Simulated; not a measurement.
C3H4O2 (`O=C1CCO1`), relaxed with RKS PBE-D4/def2-SVP from a rough embedded geometry. The force threshold is 0.03 eV/Å; the program also tests the step.

Total charge 0; spin multiplicity 1.

Start:

```xyz
9

O    -1.773   -1.369    0.727
C    -0.945   -0.558    0.463
C     0.228   -0.491   -0.481
C     0.479    0.816    0.076
O    -0.701    0.653    0.993
H     1.009   -1.244   -0.314
H    -0.020   -0.510   -1.583
H     1.377    0.949    0.683
H     0.347    1.754   -0.564
```

Task: By how much does the energy fall, and how many steps does the optimiser take? (An estimate is asked.)

Result: Computed: 0.24 eV, in 6 steps, 1 of them rejected.

Task: Which bonds change most? (Estimate.)

Result: The calculation gave: C3–C4 from 1.443 to 1.535 Å; C2–O5 from 1.344 to 1.382 Å; C4–O5 from 1.504 to 1.466 Å; C4–H9 from 1.143 to 1.108 Å.

Task: Give the relaxed structure. (Best estimate.)

Result: Computed: 
```xyz
9

O    -1.809   -1.345    0.740
C    -0.934   -0.581    0.449
C     0.251   -0.517   -0.522
C     0.472    0.863    0.113
O    -0.691    0.669    0.986
H     1.029   -1.283   -0.339
H    -0.038   -0.535   -1.591
H     1.396    0.988    0.712
H     0.325    1.740   -0.549
```
